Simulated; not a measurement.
**SiH₂SF radical: an energy map over bond length Si2–S3 and dihedral F1–Si2–S3–H5**

A grid of calculations on FH₂SSi, SMILES F[SiH]S, spin multiplicity 2, to see where the energy is lowest and how it rises around there.

Method: UKS B3LYP-D4/def2-TZVP; program: unnamed code.

### 1 Starting geometry

SMILES `F[SiH]S`, 5 atoms, charge 0, spin multiplicity 2.

Atoms are counted from 1 here; the program's logs count them from 0.

Bond lengths: F1–Si2 1.648 Å, Si2–S3 2.153 Å, Si2–H4 1.513 Å, S3–H5 1.364 Å. Angles: F1–Si2–S3 112.4°, F1–Si2–H4 108.2°, S3–Si2–H4 103.7°, Si2–S3–H5 95.2°.

As a file:

```csv
atom,x (Å),y (Å),z (Å)
F1,-1.26755,-0.51521,1.16597
Si2,-0.65036,-0.16606,-0.32164
S3,1.40924,0.45501,-0.23044
H4,-0.60374,-1.44593,-1.12639
H5,1.16221,1.59850,0.47110
```

This geometry comes from a loose relaxation at PBE in a small basis, which is not shown.

### 2 Geometry optimisation

input.yaml reads:

```yaml
crystal:
  periodic: [false, false, false]
  atoms:
    - { symbol: F, position_ang: [-1.267553, -0.515215, 1.165966] }
    - { symbol: Si, position_ang: [-0.650355, -0.166064, -0.321635] }
    - { symbol: S, position_ang: [1.409235, 0.455006, -0.230437] }
    - { symbol: H, position_ang: [-0.603742, -1.445928, -1.126394] }
    - { symbol: H, position_ang: [1.162214, 1.598502, 0.4711] }
magnetization:
  spin_polarized: true
  initial_magnetization: 1
basis:
  gaussian: { orbitals: def2-TZVP }
hamiltonian:
  xc: { name: B3LYP }
  dispersion: d4
output:
  forces: true
relax:
  f_tol: 0.003
  max_steps: 120
```

The run is started by

```console
$ dft run input.yaml --threads 1 --pin off --max-ram 2560MiB --backend cpu --events-out ev --progress --plain --runs-dir out
```

The program printed:

```text
Warning: RAYON_NUM_THREADS=1 ignored (pool sized by the plan → 1); use --threads N
The last accepted step is kept in <dir> (removed where the run ends without a failure and the disk answers)
Engine: dft, x86_64-unknown-linux-gnu
Functional definition: B3LYP
  parameter a0 = 0.2
  parameter ax = 0.72
  parameter ac = 0.81
  exchange = (1 - a0 - ax)*slater_x + ax*b88_x + a0*exact_x
  correlation = (1 - ac)*vwn_rpa_c + ac*lyp_c
776 factors; their error is unknown
mean field evaluation 1: about -21464.2543 eV, gradient 2.6e1 eV
mean field evaluation 2: about -21459.9757 eV, gradient 4.7e1 eV
mean field evaluation 4: about -21466.3477 eV, gradient 1.5e0 eV
mean field evaluation 8: about -21466.3596 eV, gradient 3.7e-2 eV
mean field evaluation 16: about -21466.4117 eV, gradient 4.9e-5 eV
mean field -21466.41170085 eV, -788.8760795496 hartree, gradient 4.9e-5 eV, S^2 0.752405; 0 other end points of the search recorded, 0 dependent functions left out
the calculation of the forces begins
reference -21466.41191190 eV, -788.8760873058 hartree; 21, 20 occupied and 96, 97 virtual orbitals, 776 factors
relax step   1: F+E_penalty+E_count = -21466.57407619 eV  Δ(F+E_penalty+E_count) = +0.000e0 eV  max|allowed force component| = 9.447e-1 eV/Å  Δτ_max = 0.0000 Å  (28 SCF iters, accepted)
these checks for a lower state are left out or cut short: starts, cluster_reference, orbital_swaps, neighbouring_geometries, increment
776 factors; their error is unknown
mean field -21466.43451149 eV, -788.8769178254 hartree, gradient 2.0e-5 eV, S^2 0.752343; 0 other end points of the search recorded, 0 dependent functions left out
the calculation of the forces begins
reference -21466.43472180 eV, -788.8769255541 hartree; 21, 20 occupied and 96, 97 virtual orbitals, 776 factors
relax step   2: F+E_penalty+E_count = -21466.59733639 eV  Δ(F+E_penalty+E_count) = -2.326e-2 eV  max|allowed force component| = 5.924e-1 eV/Å  Δτ_max = 0.0256 Å  (30 SCF iters, accepted)
these checks for a lower state are left out or cut short: starts, cluster_reference, orbital_swaps, neighbouring_geometries, increment
776 factors; their error is unknown
mean field -21466.44110710 eV, -788.8771602096 hartree, gradient 2.4e-5 eV, S^2 0.752278; 0 other end points of the search recorded, 0 dependent functions left out
the calculation of the forces begins
reference -21466.44131600 eV, -788.8771678866 hartree; 21, 20 occupied and 96, 97 virtual orbitals, 776 factors
relax step   3: F+E_penalty+E_count = -21466.60459185 eV  Δ(F+E_penalty+E_count) = -7.255e-3 eV  max|allowed force component| = 7.443e-2 eV/Å  Δτ_max = 0.0397 Å  (30 SCF iters, accepted)
these checks for a lower state are left out or cut short: starts, cluster_reference, orbital_swaps, neighbouring_geometries, increment
776 factors; their error is unknown
mean field evaluation 32: about -21466.3874 eV, gradient 6.4e-1 eV
mean field -21466.44348643 eV, -788.8772476483 hartree, gradient 2.1e-5 eV, S^2 0.752283; 0 other end points of the search recorded, 0 dependent functions left out
the calculation of the forces begins
reference -21466.44369616 eV, -788.8772553559 hartree; 21, 20 occupied and 96, 97 virtual orbitals, 776 factors
relax step   4: F+E_penalty+E_count = -21466.60663282 eV  Δ(F+E_penalty+E_count) = -2.041e-3 eV  max|allowed force component| = 3.147e-2 eV/Å  Δτ_max = 0.0325 Å  (30 SCF iters, accepted)
these checks for a lower state are left out or cut short: starts, cluster_reference, orbital_swaps, neighbouring_geometries, increment
776 factors; their error is unknown
mean field -21466.44359542 eV, -788.8772516535 hartree, gradient 7.5e-5 eV, S^2 0.752285; 0 other end points of the search recorded, 0 dependent functions left out
the calculation of the forces begins
reference -21466.44380513 eV, -788.8772593605 hartree; 21, 20 occupied and 96, 97 virtual orbitals, 776 factors
relax step   5: F+E_penalty+E_count = -21466.60674535 eV  Δ(F+E_penalty+E_count) = -1.125e-4 eV  max|allowed force component| = 1.205e-2 eV/Å  Δτ_max = 0.0028 Å  (23 SCF iters, accepted)
these checks for a lower state are left out or cut short: starts, cluster_reference, orbital_swaps, neighbouring_geometries, increment
776 factors; their error is unknown
mean field -21466.44361164 eV, -788.8772522498 hartree, gradient 1.2e-5 eV, S^2 0.752280; 0 other end points of the search recorded, 0 dependent functions left out
the calculation of the forces begins
reference -21466.44382139 eV, -788.8772599580 hartree; 21, 20 occupied and 96, 97 virtual orbitals, 776 factors
relax step   6: F+E_penalty+E_count = -21466.60676139 eV  Δ(F+E_penalty+E_count) = -1.604e-5 eV  max|allowed force component| = 5.920e-3 eV/Å  Δτ_max = 0.0025 Å  (25 SCF iters, accepted)
these checks for a lower state are left out or cut short: starts, cluster_reference, orbital_swaps, neighbouring_geometries, increment
776 factors; their error is unknown
mean field -21466.44360772 eV, -788.8772521056 hartree, gradient 8.4e-5 eV, S^2 0.752280; 0 other end points of the search recorded, 0 dependent functions left out
the calculation of the forces begins
reference -21466.44381748 eV, -788.8772598141 hartree; 21, 20 occupied and 96, 97 virtual orbitals, 776 factors
relax step   7: F+E_penalty+E_count = -21466.60675894 eV  Δ(F+E_penalty+E_count) = +2.449e-6 eV  max|allowed force component| = 5.498e-3 eV/Å  Δτ_max = 0.0019 Å  (22 SCF iters, rejected (line search))
these checks for a lower state are left out or cut short: starts, cluster_reference, orbital_swaps, neighbouring_geometries, increment
776 factors; their error is unknown
mean field -21466.44361080 eV, -788.8772522190 hartree, gradient 1.9e-5 eV, S^2 0.752281; 0 other end points of the search recorded, 0 dependent functions left out
the calculation of the forces begins
reference -21466.44382055 eV, -788.8772599269 hartree; 21, 20 occupied and 96, 97 virtual orbitals, 776 factors
relax step   8: F+E_penalty+E_count = -21466.60676273 eV  Δ(F+E_penalty+E_count) = -1.346e-6 eV  max|allowed force component| = 1.426e-3 eV/Å  Δτ_max = 0.0003 Å  (22 SCF iters, accepted)
776 factors; their error is unknown
mean field evaluation 64: about -21466.3899 eV, gradient 1.5e-1 eV
mean field -21466.44361080 eV, -788.8772522190 hartree, gradient 1.9e-5 eV, S^2 0.752281; 1 other end points of the search recorded, 0 dependent functions left out
the calculation of the forces begins
reference -21466.44382055 eV, -788.8772599269 hartree; 21, 20 occupied and 96, 97 virtual orbitals, 776 factors
Total energy: -21466.60697248 eV, -788.8832556497 hartree
Atom 0 at    -1.247416    -0.522167     1.135474 Å, force     0.000479     0.000300    -0.000713 eV/Å
Atom 1 at    -0.641127    -0.170492    -0.314975 Å, force    -0.000108     0.001003     0.001426 eV/Å
Atom 2 at     1.401046     0.452533    -0.209859 Å, force    -0.000428     0.000129     0.000241 eV/Å
Atom 3 at    -0.617652    -1.428647    -1.107908 Å, force     0.000013    -0.001195    -0.000825 eV/Å
Atom 4 at     1.154948     1.595075     0.455867 Å, force     0.000044    -0.000238    -0.000129 eV/Å
Dipole moment:    -0.001474     0.170906    -0.134688 e Å
```

Wall time 31 s (1 thread of Intel Xeon Platinum 8488C (Sapphire Rapids), shared host); peak memory 0.26 GiB.

Relaxation path:

```csv
step,energy from step 1 (eV),largest force component (eV/Å)
1,0.0000,0.9447
2,-0.0233,0.5924
3,-0.0305,0.0744
4,-0.0326,0.0315
5,-0.0327,0.0121
6,-0.0327,0.0059
7,-0.0327,0.0055
8,-0.0327,0.0014
```

Bond lengths before and after, largest changes first:

```csv
bond,before (Å),after (Å),change (Å)
F1–Si2,1.648,1.611,-0.037
Si2–H4,1.513,1.487,-0.025
S3–H5,1.364,1.345,-0.019
Si2–S3,2.153,2.138,-0.015
```

### 3 The grid

First coordinate, bond length Si2–S3: 13 values from 1.881 to 2.672 Å. Second coordinate, dihedral F1–Si2–S3–H5: 12 values from −180 to 150 °, periodic.

Nothing else is relaxed (all other coordinates rigid). Energies count from the relaxed molecule at the same level. Points are written as (first, second).

Below, 3 of the grid's runs; all are launched alike.

### 4 The run at (2.408 Å, 150°)

input.yaml reads:

```yaml
crystal:
  periodic: [false, false, false]
  atoms:
    - { symbol: F, position_ang: [-1.247416, -0.522167, 1.135474] }
    - { symbol: Si, position_ang: [-0.641127, -0.170492, -0.314975] }
    - { symbol: S, position_ang: [1.659287, 0.531317, -0.196566] }
    - { symbol: H, position_ang: [-0.617652, -1.428647, -1.107908] }
    - { symbol: H, position_ang: [1.999671, 0.069015, -1.412945] }
magnetization:
  spin_polarized: true
  initial_magnetization: 1
basis:
  gaussian: { orbitals: def2-TZVP }
hamiltonian:
  xc: { name: B3LYP }
  dispersion: d4
output:
  forces: true
```

The run is started by

```console
$ dft run input.yaml --threads 1 --pin off --max-ram 2560MiB --backend cpu --events-out ev --progress --plain --runs-dir out
```

The program printed:

```text
Warning: RAYON_NUM_THREADS=1 ignored (pool sized by the plan → 1); use --threads N
[... 7 set-up lines as earlier in the session ...]
776 factors; their error is unknown
mean field evaluation 1: about -21463.7468 eV, gradient 2.6e1 eV
mean field evaluation 2: about -21459.4237 eV, gradient 4.6e1 eV
mean field evaluation 4: about -21465.9677 eV, gradient 1.4e0 eV
mean field evaluation 8: about -21465.9788 eV, gradient 3.9e-2 eV
mean field evaluation 16: about -21466.0309 eV, gradient 3.4e-4 eV
mean field -21466.03093365 eV, -788.8620866131 hartree, gradient 3.8e-5 eV, S^2 0.753648; 0 other end points of the search recorded, 0 dependent functions left out
the calculation of the forces begins
reference -21466.03114642 eV, -788.8620944323 hartree; 21, 20 occupied and 96, 97 virtual orbitals, 776 factors
Total energy: -21466.18864627 eV, -788.8678824452 hartree
Atom 0 at    -1.247416    -0.522167     1.135474 Å, force     0.312156     0.070147    -0.168917 eV/Å
Atom 1 at    -0.641127    -0.170492    -0.314975 Å, force     1.739653     0.593964    -0.012376 eV/Å
Atom 2 at     1.659287     0.531317    -0.196566 Å, force    -1.758153    -0.458905     0.230782 eV/Å
Atom 3 at    -0.617652    -1.428647    -1.107908 Å, force    -0.070584    -0.126780    -0.016376 eV/Å
Atom 4 at     1.999671     0.069015    -1.412945 Å, force    -0.223073    -0.078426    -0.033112 eV/Å
Dipole moment:    -0.104638    -0.093475    -0.365161 e Å
```

Run time: 3.5 s. Hardware: 1 thread of Intel Xeon Platinum 8488C (Sapphire Rapids), shared host; peak memory 0.25 GiB.

On the map this point reads 40 kJ/mol.

### 5 The run at (2.145 Å, −60°)

input.yaml, as its differences from that of step 4:

```diff
@@ -5,5 +5,5 @@
     - { symbol: Si, position_ang: [-0.641127, -0.170492, -0.314975] }
-    - { symbol: S, position_ang: [1.659287, 0.531317, -0.196566] }
+    - { symbol: S, position_ang: [1.408038, 0.454665, -0.209499] }
     - { symbol: H, position_ang: [-0.617652, -1.428647, -1.107908] }
-    - { symbol: H, position_ang: [1.999671, 0.069015, -1.412945] }
+    - { symbol: H, position_ang: [1.180227, 1.515456, 0.585476] }
 magnetization:
```

The run is started by

```console
$ dft run input.yaml --threads 1 --pin off --max-ram 2560MiB --backend cpu --events-out ev --progress --plain --runs-dir out
```

The program printed:

```text
Warning: RAYON_NUM_THREADS=1 ignored (pool sized by the plan → 1); use --threads N
[... 7 set-up lines as earlier in the session ...]
776 factors; their error is unknown
mean field evaluation 1: about -21464.3231 eV, gradient 2.5e1 eV
mean field evaluation 2: about -21460.7217 eV, gradient 4.5e1 eV
mean field evaluation 4: about -21466.3785 eV, gradient 1.4e0 eV
mean field evaluation 8: about -21466.3893 eV, gradient 3.4e-2 eV
mean field evaluation 16: about -21466.4413 eV, gradient 4.3e-5 eV
mean field -21466.44125549 eV, -788.8771656629 hartree, gradient 4.3e-5 eV, S^2 0.752372; 0 other end points of the search recorded, 0 dependent functions left out
the calculation of the forces begins
reference -21466.44146470 eV, -788.8771733510 hartree; 21, 20 occupied and 96, 97 virtual orbitals, 776 factors
Total energy: -21466.60455046 eV, -788.8831666421 hartree
Atom 0 at    -1.247416    -0.522167     1.135474 Å, force     0.022533    -0.000893     0.010731 eV/Å
Atom 1 at    -0.641127    -0.170492    -0.314975 Å, force     0.049672     0.043774     0.010382 eV/Å
Atom 2 at     1.408038     0.454665    -0.209499 Å, force    -0.064096    -0.056435     0.022812 eV/Å
Atom 3 at    -0.617652    -1.428647    -1.107908 Å, force     0.009816     0.000081    -0.023228 eV/Å
Atom 4 at     1.180227     1.515456     0.585476 Å, force    -0.017925     0.013472    -0.020697 eV/Å
Dipole moment:     0.001123     0.158210    -0.118469 e Å
```

Run time: 4 s. Hardware: 1 thread of Intel Xeon Platinum 8488C (Sapphire Rapids), shared host; peak memory 0.25 GiB.

That is 0.23 kJ/mol from the zero.

### 6 The run at (2.145 Å, −90°)

input.yaml, as its differences from that of step 5:

```diff
@@ -7,3 +7,3 @@
     - { symbol: H, position_ang: [-0.617652, -1.428647, -1.107908] }
-    - { symbol: H, position_ang: [1.180227, 1.515456, 0.585476] }
+    - { symbol: H, position_ang: [1.137701, 1.763767, -0.060065] }
 magnetization:
```

The run is started by

```console
$ dft run input.yaml --threads 1 --pin off --max-ram 2560MiB --backend cpu --events-out ev --progress --plain --runs-dir out
```

The program printed:

```text
Warning: RAYON_NUM_THREADS=1 ignored (pool sized by the plan → 1); use --threads N
[... 7 set-up lines as earlier in the session ...]
776 factors; their error is unknown
mean field evaluation 1: about -21464.2783 eV, gradient 2.5e1 eV
mean field evaluation 2: about -21460.6212 eV, gradient 4.5e1 eV
mean field evaluation 4: about -21466.3580 eV, gradient 1.4e0 eV
mean field evaluation 8: about -21466.3683 eV, gradient 3.3e-2 eV
mean field evaluation 16: about -21466.4202 eV, gradient 5.1e-5 eV
mean field -21466.42016915 eV, -788.8763907542 hartree, gradient 2.0e-5 eV, S^2 0.752050; 0 other end points of the search recorded, 0 dependent functions left out
the calculation of the forces begins
reference -21466.42038153 eV, -788.8763985590 hartree; 21, 20 occupied and 96, 97 virtual orbitals, 776 factors
Total energy: -21466.58311680 eV, -788.8823789699 hartree
Atom 0 at    -1.247416    -0.522167     1.135474 Å, force    -0.005810     0.004301    -0.067141 eV/Å
Atom 1 at    -0.641127    -0.170492    -0.314975 Å, force     0.170555    -0.007999    -0.023433 eV/Å
Atom 2 at     1.408038     0.454665    -0.209499 Å, force    -0.110499     0.055863    -0.063702 eV/Å
Atom 3 at    -0.617652    -1.428647    -1.107908 Å, force    -0.076098    -0.029568     0.079057 eV/Å
Atom 4 at     1.137701     1.763767    -0.060065 Å, force     0.021852    -0.022596     0.075219 eV/Å
Dipole moment:    -0.027536     0.190970    -0.200665 e Å
```

Wall time 5.6 s (1 thread of Intel Xeon Platinum 8488C (Sapphire Rapids), shared host); peak memory 0.26 GiB.

On the map this point reads 2.3 kJ/mol.

### 7 All points together

156 points were computed. Energies in kJ/mol, from the relaxed molecule at the same level:

```csv
"dihedral F1–Si2–S3–H5 (°) ↓, bond length Si2–S3 (Å) →",1.881,1.947,2.013,2.079,2.145,2.211,2.277,2.343,2.408,2.474,2.540,2.606,2.672
150,86,49,26,14,10,12,19,28,40,54,69,84,99
120,85,48,25,13,10,12,19,29,41,55,70,85,101
90,83,47,25,14,10,13,20,30,43,57,72,87,103
60,84,48,27,15,12,15,21,32,44,58,72,88,103
30,87,51,29,17,13,15,21,31,43,56,71,86,101
0,89,52,29,16,12,13,19,29,40,54,68,83,98
−30,80,43,21,9,5,8,14,24,37,50,65,80,96
−60,69,34,13,3,0,3,11,22,34,49,64,80,95
−90,72,37,16,5,2,5,13,24,36,51,66,81,97
−120,82,46,23,12,8,11,17,28,40,54,68,84,99
−150,87,51,28,15,11,13,20,29,41,55,69,84,100
−180,87,50,28,15,11,13,19,29,41,54,69,84,99
```

On the same grid, dipole moment (D):

```tsv
dihedral F1–Si2–S3–H5 (°) ↓, bond length Si2–S3 (Å) →	1.881	1.947	2.013	2.079	2.145	2.211	2.277	2.343	2.408	2.474	2.540	2.606	2.672
150	2.16	2.03	1.92	1.83	1.77	1.75	1.77	1.81	1.88	1.97	2.07	2.18	2.29
120	1.99	1.86	1.76	1.68	1.63	1.62	1.64	1.70	1.79	1.89	2.01	2.13	2.25
90	1.60	1.50	1.41	1.36	1.34	1.36	1.42	1.52	1.63	1.77	1.91	2.05	2.19
60	1.19	1.09	1.01	0.96	0.97	1.02	1.12	1.25	1.40	1.56	1.72	1.89	2.04
30	1.01	0.85	0.70	0.59	0.55	0.60	0.72	0.88	1.06	1.24	1.43	1.60	1.76
0	1.16	0.94	0.71	0.49	0.30	0.23	0.36	0.56	0.77	0.98	1.18	1.37	1.54
−30	1.31	1.09	0.89	0.70	0.55	0.48	0.52	0.65	0.82	1.00	1.18	1.36	1.52
−60	1.47	1.31	1.16	1.03	0.95	0.92	0.95	1.03	1.14	1.28	1.43	1.58	1.73
−90	1.72	1.59	1.48	1.39	1.34	1.32	1.35	1.42	1.51	1.62	1.75	1.88	2.01
−120	1.96	1.84	1.74	1.66	1.62	1.61	1.64	1.70	1.78	1.88	1.99	2.11	2.23
−150	2.09	1.97	1.88	1.80	1.76	1.75	1.77	1.82	1.89	1.99	2.09	2.20	2.31
−180	2.16	2.03	1.93	1.85	1.80	1.79	1.80	1.85	1.91	2.00	2.10	2.21	2.31
```

On the same grid, largest force on an atom (eV/Å):

```tsv
dihedral F1–Si2–S3–H5 (°) ↓, bond length Si2–S3 (Å) →	1.881	1.947	2.013	2.079	2.145	2.211	2.277	2.343	2.408	2.474	2.540	2.606	2.672
150	7.2	4.8	2.9	1.5	0.5	0.6	1.2	1.6	1.8	2.0	2.2	2.2	2.2
120	7.0	4.5	2.7	1.3	0.3	0.8	1.3	1.7	2.0	2.2	2.3	2.3	2.3
90	6.8	4.4	2.5	1.2	0.4	1.0	1.5	1.9	2.1	2.3	2.4	2.4	2.4
60	6.7	4.3	2.5	1.2	0.4	1.0	1.5	1.9	2.1	2.3	2.4	2.4	2.4
30	6.8	4.4	2.6	1.2	0.3	0.8	1.3	1.7	2.0	2.2	2.3	2.3	2.3
0	7.1	4.6	2.7	1.3	0.3	0.6	1.2	1.6	1.9	2.1	2.2	2.3	2.3
−30	6.9	4.5	2.6	1.2	0.2	0.7	1.3	1.7	2.0	2.1	2.2	2.3	2.3
−60	6.6	4.2	2.3	1.0	0.1	0.8	1.4	1.8	2.1	2.2	2.3	2.4	2.4
−90	6.5	4.1	2.3	0.9	0.2	0.9	1.4	1.8	2.1	2.2	2.3	2.4	2.4
−120	6.8	4.4	2.5	1.1	0.3	0.8	1.3	1.7	2.0	2.2	2.3	2.3	2.3
−150	7.1	4.7	2.8	1.4	0.4	0.7	1.2	1.6	1.9	2.0	2.2	2.2	2.2
−180	7.3	4.8	3.0	1.6	0.6	0.6	1.1	1.5	1.8	2.0	2.1	2.2	2.2
```

Energy (kJ/mol) at eleven even steps along the easiest path on the interpolated surface, from its minimum near (2.145 Å, −60°): 0, 5, 12, 13, 11, 10, 10, 11, 11, 5, 0.

### 8 Results

```
                       quantity                                                                        value
                   lowest point                                                 (2.145 Å, −60°), 0.23 kJ/mol
         highest computed point                                  (2.672 Å, 60°), 103 kJ/mol above the lowest
              dipole moment (D)  0.23 at (2.211 Å, 0°) to 2.31 at (2.672 Å, −180°); 0.95 at the lowest point
largest force on an atom (eV/Å)   0.1 at (2.145 Å, −60°) to 7.3 at (1.881 Å, −180°); 0.1 at the lowest point
        time for the whole task                                              13 min on 1 thread, shared host
```

The lowest computed point is at (2.145 Å, −60°), 0.23 kJ/mol from the relaxed molecule at the same level. The grid is coarse, so the true minimum lies between grid points and may sit elsewhere than the lowest one. The highest computed point, (2.672 Å, 60°), lies 103 kJ/mol above the lowest. On the interpolated surface the easiest way out of the lowest well to its copy in the next cell or period passes a barrier of about 13 kJ/mol. Round the minimum the two coordinates are nearly uncoupled.
